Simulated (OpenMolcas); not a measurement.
# RI-MP2/cc-pVTZ (Cholesky decomposition, electric field 0.005 a.u., field axis z) run of [CH3]+ (SMILES [CH3+])

Aim: the energy change on altering one bond length of [CH3]+ at RI-MP2/cc-pVTZ (Cholesky decomposition, electric field 0.005 a.u., field axis z), from 2 runs. 

Program for the calculation: OpenMolcas 26.06.

## 1. The molecule

[CH3]+: 4 atoms, total charge +1, spin state singlet. As SMILES, `[CH3+]`. The coordinates come from a GFN2-xTB relaxation.

Bond lengths: C1–H2 1.103 Å, C1–H3 1.103 Å, C1–H4 1.103 Å. Angles: H2–C1–H3 119.9°, H2–C1–H4 120.1°, H3–C1–H4 120.0°.

## 2. A single-point energy at RI-MP2/cc-pVTZ (Cholesky decomposition, electric field 0.005 a.u., field axis z)

Contents of mol.input:

```
&GATEWAY
 BASISSET
 C.cc-pVTZ....
 C1 0.000420 -0.000440 -0.000010 angstrom
 End of Basis
 BASISSET
 H.cc-pVTZ....
 H2 0.271950 0.604130 0.882170 angstrom
 H3 -1.001660 0.102540 -0.449280 angstrom
 H4 0.729290 -0.706230 -0.432890 angstrom
 End of Basis

&SEWARD
 HIGH

&FFPT
 DIPOLE
 Z -0.005

&SCF
 CHARGE=1
 PRORBITALS=1 1

&MBPT2
 FROZEN=1
```

Command:

```bash
export MOLCAS_MEM=1860
pymolcas mol.input > mol.log
```

Standard output:

```text
--- Start Module: gateway ---
[...]
--- Stop Module: gateway /rc=_RC_ALL_IS_WELL_ ---
[...]
      Basis functions           72
[...]
--- Start Module: scf ---
[...]
       Convergence after  11 Iterations
[...]
::    Total SCF energy                                -39.2467735990
[...]
      Total spin, S                                     0.0000000000
[...]
      Total electronic charge=    8.000000
      Total            charge=    1.000000
[...]
      Dipole Moment (debye):
      Origin of the operator (angstrom)=    0.0003   -0.0003   -0.0000
                   X=  8.3404E-03               Y=  2.0151E-02               Z=  1.0878E-01           Total=  1.1095E-01
      Center of Charge (angstrom)
[...]
--- Stop Module: scf /rc=_RC_ALL_IS_WELL_ ---
[...]
--- Start Module: mbpt2 ---
[...]
WARNING!
Default frozen orbitals as non valence orbitals is overwritten by user input.
Default values:   1
[...]
       Reference weight ( Cref**2 )         =        0.96285
::    Total MBPT2 energy                              -39.3791321191
[...]
--- Stop Module: mbpt2 /rc=_RC_ALL_IS_WELL_ ---
[...]
```

Run time: 3.6 s. Hardware: 1 thread of Arm Neoverse V2, shared host; peak memory 0.17 GiB.

## 3. The distorted shape at the same level

Contents of mol.input:

```
* CH3 RI-MP2

&gateway
 basisset
 C.cc-pVTZ....
 C1 -0.072478 0.070150 0.043285 angstrom
 End of Basis
 basisset
 H.cc-pVTZ....
 H2 0.199052 0.674720 0.925465 angstrom
 H3 -1.074558 0.173130 -0.405985 angstrom
 H4 0.729290 -0.706230 -0.432890 angstrom
 End of Basis

&seward
 high

&ffpt
 dipole
 Z -0.005

&scf
 charge
 1
 prorbitals
 1 1

&mbpt2
 frozen
 1
```

Command:

```bash
export MOLCAS_MEM=1860
pymolcas mol.input > mol.log
```

Standard output:

```text
--- Start Module: gateway ---
[...]
--- Stop Module: gateway /rc=_RC_ALL_IS_WELL_ ---
[...]
      Basis functions           72
[...]
--- Start Module: scf ---
[...]
       Convergence after  11 Iterations
[...]
::    Total SCF energy                                -39.2372739089
[...]
      Total spin, S                                     0.0000000000
[...]
      Total electronic charge=    8.000000
      Total            charge=    1.000000
[...]
      Dipole Moment (debye):
      Origin of the operator (angstrom)=   -0.0677    0.0655    0.0404
                   X=  8.0606E-02               Y= -4.9717E-02               Z=  6.9110E-02           Total=  1.1724E-01
      Center of Charge (angstrom)
[...]
--- Stop Module: scf /rc=_RC_ALL_IS_WELL_ ---
[...]
--- Start Module: mbpt2 ---
[...]
WARNING!
Default frozen orbitals as non valence orbitals is overwritten by user input.
Default values:   1
[...]
       Reference weight ( Cref**2 )         =        0.96122
::    Total MBPT2 energy                              -39.3708025998
[...]
--- Stop Module: mbpt2 /rc=_RC_ALL_IS_WELL_ ---
[...]
```

It took 3.6 s on 1 thread of Arm Neoverse V2, shared host; peak memory 0.17 GiB.

## 4. Summary of results

At RI-MP2/cc-pVTZ (Cholesky decomposition, electric field 0.005 a.u., field axis z), 1 core orbital frozen:

| quantity | value |
| --- | --- |
| first shape: total energy | -39.37913 Eh |
| first shape: HOMO–LUMO gap (Hartree–Fock orbitals) | 17.99 eV |
| first shape: correlation energy (1 core orbital frozen) | -132.4 mEh |
| distorted shape: total energy | -39.37080 Eh |
| distorted shape: HOMO–LUMO gap (Hartree–Fock orbitals) | 17.24 eV |
| distorted shape: correlation energy (1 core orbital frozen) | -133.5 mEh |
| energy change with the C1–H4 bond stretched from 1.103 to 1.213 Å | 0.227 eV |

What this shows: With the C1–H4 bond stretched from 1.103 to 1.213 Å the energy rises by 0.23 eV (5.2 kcal/mol). The first shape isn't relaxed at this level, so the change isn't measured from a minimum.
